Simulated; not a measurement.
The input, for the program:

```yaml
crystal:
  periodic: [false, false, false]
  atoms:
    - {symbol: Mg, position_ang: [0.000000, 0.000000, -0.111588]}
    - {symbol: H, position_ang: [0.000000, 1.365799, 1.345387]}
    - {symbol: H, position_ang: [0.000000, -1.365799, 1.345387]}
basis:
  gaussian: {orbitals: STO-3G}
magnetization: {spin_polarized: false, initial_magnetization: 2}
correlation: {active_space: {ras: {orbitals: [5, 2, 3], electrons: 12, max_holes: 4, max_particles: 4}, fixed_orbitals: true}}
```

```sh
$ dft run in.yaml --threads 1 --pin off --events-out ev --progress --plain --max-ram 2393MiB
```

Log:

```
105 factors; integrals over basis functions are off by at most 4.9e-4 eV
mean field evaluation 1: about -5387.4088 eV, gradient 4.8e0 eV
mean field evaluation 2: about -5387.4348 eV, gradient 4.9e0 eV
mean field evaluation 4: about -5387.6189 eV, gradient 4.0e-1 eV
mean field evaluation 8: about -5387.6275 eV, gradient 3.8e-3 eV
mean field evaluation 16: about -5387.6149 eV, gradient 1.9e-1 eV
mean field -5387.62753420 eV, -197.9916600167 hartree, gradient 9.2e-7 eV, S^2 2.000000; 2 other end points of the search recorded, 0 dependent functions left out
reference -5387.62753420 eV, -197.9916600167 hartree; 8, 6 occupied and 3, 5 virtual orbitals, 105 factors
state -5389.38900799 eV, -198.0563929845 hartree
Total energy: -5389.38900799 eV, -198.0563929845 hartree
```

Natural occupations: 1.9997 1.9979 1.9976 1.9975 1.9278 1.0142 0.9798 0.0404 0.0321 0.0131.

Ran on 1 thread of INTEL XEON PLATINUM 8581C, shared host: 0.45 s wall, 0.09 GiB peak host memory.

Hardware: one thread of Intel Xeon Platinum 8581C. The machine was shared, and the program was a development build.
